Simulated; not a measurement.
# One shape, several levels: doublet [C2H2F4]+

We compute a comparison of 6 runs (UHF/3-21G, UHF/cc-pVDZ, UBHLYP/cc-pVDZ, UBLYP/cc-pVDZ, UHSE06/cc-pVDZ, USVWN5/cc-pVDZ) of doublet [C2H2F4]+. 

Program for the calculation: unnamed code.

46 further runs of the same task are left out: 1 that didn't finish, 45 set aside as unsound or not needed.

**1. The structure to begin with**

The species is [C2H2F4]+ (8 atoms), meant as a doublet with charge +1. SMILES of the parent species: `FCC(F)(F)F`. The shape is that of a PBE0-D4/def2-TZVP optimisation. That shape belongs to the parent species and isn't relaxed for this state.

Bond lengths: F1–C2 1.364 Å, C2–C3 1.514 Å, C3–F4 1.332 Å, C3–F5 1.339 Å, C3–F6 1.332 Å, C2–H7 1.092 Å, C2–H8 1.092 Å. Some angles: F1–C2–C3 109.8°, C2–C3–F4 111.9°, C2–C3–F5 108.9°, C2–C3–F6 111.9°, F4–C3–F5 108.1°, F4–C3–F6 107.9°, F5–C3–F6 108.1°, F1–C2–H7 109.7°, F1–C2–H8 109.7°, C3–C2–H7 108.6°.

**2. The energy at UHF/3-21G (run 1)**

Input file input.yaml:

```yaml
basis:
  gaussian:
    orbitals: 3-21G.json
crystal:
  periodic: [false, false, false]
  atoms:
    - symbol: F
      position_ang: [-0.224600, -1.506500, 0.915200]
    - symbol: C
      position_ang: [-0.211200, -0.737800, -0.211700]
    - symbol: C
      position_ang: [0.211200, 0.674300, 0.135500]
    - symbol: F
      position_ang: [1.434400, 0.711300, 0.662400]
    - symbol: F
      position_ang: [0.217100, 1.411800, -0.982100]
    - symbol: F
      position_ang: [-0.624600, 1.243600, 1.002900]
    - symbol: H
      position_ang: [0.502000, -1.148600, -0.930100]
    - symbol: H
      position_ang: [-1.212300, -0.705100, -0.647900]
total_charge: 1
magnetization:
  spin_polarized: true
  initial_magnetization: 1
hamiltonian:
  xc: hf
accuracy: high
output: {orbitals: {seedname: orbitals}}
```

The basis set 3-21G is read from a file made from the Basis Set Exchange's data (not shown).

On the command line:

```bash
dft run input.yaml --threads 1 --pin off --max-ram 3480MiB --events-out events.jsonl --progress --plain --runs-dir runs
```

Output:

```text
Warning: RAYON_NUM_THREADS=1 ignored (pool sized by the plan → 1); use --threads N
Functional definition: HF
  name "HF"
  exchange = exact_x
  correlation = 0
1301 factors; integrals over basis functions are off by at most 3.4e-9 eV
mean field evaluation 1: about -12826.4749 eV, gradient 3.8e1 eV
mean field evaluation 2: about -12826.4694 eV, gradient 3.8e1 eV
mean field evaluation 4: about -12832.3591 eV, gradient 2.6e0 eV
mean field evaluation 8: about -12832.5081 eV, gradient 1.2e0 eV
mean field evaluation 16: about -12832.9358 eV, gradient 5.9e-3 eV
mean field evaluation 32: about -12833.0152 eV, gradient 1.3e-6 eV
mean field evaluation 64: about -12832.9741 eV, gradient 8.7e-2 eV
mean field evaluation 96: about -12833.0071 eV, gradient 1.2e0 eV
mean field evaluation 128: about -12832.6685 eV, gradient 1.5e0 eV
mean field -12833.01524641 eV, -471.6046117756 hartree, gradient 2.0e-8 eV, S^2 0.756583; 2 other end points of the search recorded, 0 dependent functions left out
reference -12833.01524641 eV, -471.6046117756 hartree; 25, 24 occupied and 33, 34 virtual orbitals, 1301 factors
Total energy: -12833.01524641 eV, -471.6046117756 hartree
```

It took 5.1 s on 1 thread of Arm Neoverse V1, shared host; peak memory 0.17 GiB.

**3. A single-point energy at UHF/cc-pVDZ (run 2)**

Input file run.yaml:

```yaml
crystal:
  periodic: [false, false, false]
  atoms:
    - symbol: F
      position_ang: [-0.224600, -1.506500, 0.915200]
    - symbol: C
      position_ang: [-0.211200, -0.737800, -0.211700]
    - symbol: C
      position_ang: [0.211200, 0.674300, 0.135500]
    - symbol: F
      position_ang: [1.434400, 0.711300, 0.662400]
    - symbol: F
      position_ang: [0.217100, 1.411800, -0.982100]
    - symbol: F
      position_ang: [-0.624600, 1.243600, 1.002900]
    - symbol: H
      position_ang: [0.502000, -1.148600, -0.930100]
    - symbol: H
      position_ang: [-1.212300, -0.705100, -0.647900]
basis:
  gaussian:
    orbitals: cc-pVDZ
total_charge: 1
magnetization:
  spin_polarized: true
  initial_magnetization: 1
hamiltonian:
  xc: hf
accuracy: high
output: {orbitals: {seedname: orbitals}}
```

On the command line:

```bash
dft run run.yaml --threads 1 --pin off --max-ram 3480MiB --events-out events.jsonl --progress --plain --runs-dir runs
```

Output:

```text
Warning: RAYON_NUM_THREADS=1 ignored (pool sized by the plan → 1); use --threads N
Functional definition: HF
  name "HF"
  exchange = exact_x
  correlation = 0
2143 factors; integrals over basis functions are off by at most 2.6e-9 eV
mean field evaluation 1: about -12897.0424 eV, gradient 4.0e1 eV
mean field evaluation 2: about -12897.2521 eV, gradient 4.0e1 eV
mean field evaluation 4: about -12902.9465 eV, gradient 3.0e0 eV
mean field evaluation 8: about -12903.0436 eV, gradient 6.1e-1 eV
mean field evaluation 16: about -12903.3838 eV, gradient 1.9e-1 eV
mean field evaluation 32: about -12903.4497 eV, gradient 4.6e-8 eV
mean field evaluation 64: about -12903.4126 eV, gradient 4.6e-1 eV
mean field evaluation 96: about -12903.0540 eV, gradient 5.0e-1 eV
mean field evaluation 128: about -12903.0494 eV, gradient 5.3e-1 eV
mean field -12903.44973562 eV, -474.1930315116 hartree, gradient 4.6e-8 eV, S^2 0.760160; 2 other end points of the search recorded, 0 dependent functions left out
reference -12903.44973562 eV, -474.1930315116 hartree; 25, 24 occupied and 69, 70 virtual orbitals, 2143 factors
Total energy: -12903.44973562 eV, -474.1930315116 hartree
```

Run time: 16 s. Hardware: 1 thread of Arm Neoverse V1, shared host; peak memory 0.39 GiB.

Runs 3 to 5 aren't shown in full; the table further down has their settings and results.

**4. The energy at USVWN5/cc-pVDZ (run 6)**

run.yaml: that of step 3 with these lines changed.

```diff
@@ -27,3 +27,3 @@
 hamiltonian:
-  xc: hf
+  xc: {name: SVWN5}
 accuracy: high
```

On the command line:

```bash
dft run run.yaml --threads 1 --pin off --max-ram 3480MiB --events-out events.jsonl --progress --plain --runs-dir runs
```

Output:

```text
Warning: RAYON_NUM_THREADS=1 ignored (pool sized by the plan → 1); use --threads N
Functional definition: SVWN5
  name "SVWN5"
  exchange = slater_x
  correlation = vwn5_c
2143 factors; integrals over basis functions are off by at most 2.6e-9 eV
mean field evaluation 1: about -12866.9389 eV, gradient 4.5e1 eV
mean field evaluation 2: about -12848.1021 eV, gradient 8.9e1 eV
mean field evaluation 4: about -12874.1962 eV, gradient 7.7e0 eV
mean field evaluation 8: about -12874.4287 eV, gradient 9.8e-1 eV
mean field evaluation 16: about -12874.4269 eV, gradient 1.1e-3 eV
mean field evaluation 32: about -12871.2060 eV, gradient 1.8e1 eV
mean field evaluation 64: about -12874.2348 eV, gradient 1.9e0 eV
mean field -12874.42691054 eV, -473.1264623622 hartree, gradient 8.8e-8 eV, S^2 0.750523; 8 other end points of the search recorded, 0 dependent functions left out
reference -12874.42691246 eV, -473.1264624330 hartree; 25, 24 occupied and 69, 70 virtual orbitals, 2143 factors
Total energy: -12874.42691246 eV, -473.1264624330 hartree
```

Run time: 13 s. Hardware: 1 thread of Arm Neoverse V1, shared host; peak memory 0.3 GiB.

**5. The series**

| run | level | energy (Eh) | HOMO energy (eV) | LUMO energy (eV) | ⟨S²⟩ | wall time |
| --- | --- | --- | --- | --- | --- | --- |
| 1 | UHF/3-21G | -471.604612 | -22.11 | -10.49 | 0.757 | 5.1 s |
| 2 | UHF/cc-pVDZ | -474.193032 | -22.21 | -10.54 | 0.760 | 16 s |
| 3 | UBHLYP/cc-pVDZ | -476.123114 | -20.36 | -14.89 | 0.757 | 34 s |
| 4 | UBLYP/cc-pVDZ | -476.292255 | -16.05 | -15.72 | 0.751 | 25 s |
| 5 | UHSE06/cc-pVDZ | -475.855813 | -17.88 | -15.86 | 0.753 | 28 s |
| 6 | USVWN5/cc-pVDZ | -473.126462 | -16.21 | -16.10 | 0.751 | 13 s |

**6. Summary of results**

| quantity | value |
| --- | --- |
| run 6: total energy | -473.12646 Eh |
| run 6: HOMO energy (highest over α and β) | -16.21 eV |
| run 6: LUMO energy (lowest over α and β) | -16.10 eV |
| run 6: ⟨S²⟩ | 0.751 |

In words: Totals of different functionals can't be ranked against each other. All runs together took 2 min, the longest 34 s.
